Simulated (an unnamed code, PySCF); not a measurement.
System: C2H3S, charge 0, multiplicity 2. It need not be the lowest isomer of its formula. 
Structure (B3LYP-D3(BJ)/def2-TZVP (unnamed code) minimum search):
```
C
H 1 1.0842
H 1 1.0866 2 114.91
C 1 1.4523 2 119.01 3 -154.95
H 4 1.0800 1 131.27 2 133.83
S 4 1.7250 5 127.44 1 -97.29
```
Charge 0, spin multiplicity 2.

Dipole moments at this geometry, in debye (magnitudes).

```tsv
level	program	dipole (D)
SVWN5/def2-TZVPD	PySCF	1.28
PBE/def2-TZVPD	unnamed code	1.30
TPSS/def2-TZVPD	PySCF	1.39
B3LYP/def2-TZVPD	unnamed code	1.37
BHLYP/def2-TZVPD	unnamed code	1.51
r2SCANh/def2-TZVPD	unnamed code	1.47
r2SCAN0/def2-TZVPD	unnamed code	1.51
PW6B95/def2-TZVPD	PySCF	1.36
M06-2X/def2-TZVPD	PySCF	1.41
LC-wPBE/def2-TZVPD	unnamed code	1.47
wB97M-V/def2-TZVPD	unnamed code	1.37
wB97X-V/def2-TZVPD	unnamed code	1.45
CCSD(T)/aug-cc-pV(D+d)Z	unnamed code	1.36
```
